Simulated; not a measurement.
The input, for the program:

```yaml
crystal:
  periodic: [false, false, false]
  atoms:
    - {symbol: P, position_ang: [0.375854, 0.000000, -0.314485]}
    - {symbol: Be, position_ang: [-1.270341, 0.000000, 0.892555]}
    - {symbol: H, position_ang: [-0.191560, 0.000000, 1.683550]}
basis:
  gaussian: {orbitals: 6-31G}
magnetization: {spin_polarized: true, initial_magnetization: 0}
correlation: {method: ccsdt_q, electrons: outside_noble_gas}
scf: {lower_state_search: off}
output: {forces: true}
```

```sh
$ dft run in.yaml --threads 1 --pin off --events-out ev --progress --plain --max-ram 2393MiB
```

Log:

```
these checks for a lower state are left out or cut short: starts, cluster_reference, orbital_swaps, neighbouring_geometries, increment
506 factors; integrals over basis functions are off by at most 1.9e-7 eV
mean field evaluation 1: about -9679.2927 eV, gradient 1.1e1 eV
mean field evaluation 2: about -9679.2951 eV, gradient 1.1e1 eV
mean field evaluation 4: about -9680.9847 eV, gradient 1.9e0 eV
mean field evaluation 8: about -9681.2083 eV, gradient 2.4e-2 eV
mean field evaluation 16: about -9681.3273 eV, gradient 6.6e-1 eV
mean field -9681.36036795 eV, -355.7834312603 hartree, gradient 2.8e-6 eV, S^2 0.643674; 1 other end points of the search recorded, 0 dependent functions left out
6 core orbitals not correlated: weight in the atoms' cores, before any rotation towards them, 1.000 or more for the frozen orbitals, at most 0.000 for the correlated occupied ones
reference -9681.36036795 eV, -355.7834312603 hartree; 4, 4 occupied and 14, 14 virtual orbitals, 506 factors
second order -1.87519363 eV of doubles, -0.00000000 eV of singles
cycle   1  -2.17706923 eV  change   -3.0e-1 eV  update   1.1e-1
cycle   2  -2.42048140 eV  change   -2.4e-1 eV  update   6.2e-2
cycle   3  -2.65107622 eV  change   -2.3e-1 eV  update   5.2e-2
cycle   4  -2.71351157 eV  change   -6.2e-2 eV  update   3.0e-2
cycle   5  -2.75080117 eV  change   -3.7e-2 eV  update   2.1e-2
...
cycle  54  -2.79111034 eV  change   -5.3e-8 eV  update   2.3e-7
cycle   1  -2.79111018 eV  update   2.2e-7
cycle   2  -2.79111016 eV  change    2.6e-8 eV  update   2.0e-7
cycle   3  -2.79111013 eV  change    2.8e-8 eV  update   2.0e-7
cycle   4  -2.79111013 eV  change   1.7e-10 eV  update   2.0e-7
cycle   5  -2.79111014 eV  change   -7.8e-9 eV  update   2.0e-7
cycle   6  -2.79111017 eV  change   -3.2e-8 eV  update   2.0e-7
cycle   7  -2.79111029 eV  change   -1.2e-7 eV  update   2.0e-7
cycle   8  -2.79111050 eV  change   -2.1e-7 eV  update   1.9e-7
cycle   9  -2.79111071 eV  change   -2.1e-7 eV  update   1.8e-7
perturbative correction -0.01710865 eV, -0.0006287314 hartree
the calculation of the forces begins
Total energy: -9684.16858731 eV, -355.8866314183 hartree
Atom 0 at     0.375854     0.000000    -0.314485 Å, force    -1.580516     0.000000     1.710497 eV/Å
Atom 1 at    -1.270341     0.000000     0.892555 Å, force    -0.056683    -0.000000    -2.069189 eV/Å
Atom 2 at    -0.191560     0.000000     1.683550 Å, force     1.637198    -0.000000     0.358693 eV/Å
Dipole moment:    -0.535353     0.000000     0.277663 e Å
Checks for a lower state left out: starts, cluster_reference, orbital_swaps, neighbouring_geometries, increment
```

Forces (eV/Å):
```
P   -1.581  0.000  1.710
Be  -0.057  0.000 -2.069
H    1.637  0.000  0.359
```

The T1 diagnostic is 0.144.

Ran on 1 thread of AMD EPYC 7B13, shared host: 18 s wall, 0.19 GiB peak host memory.
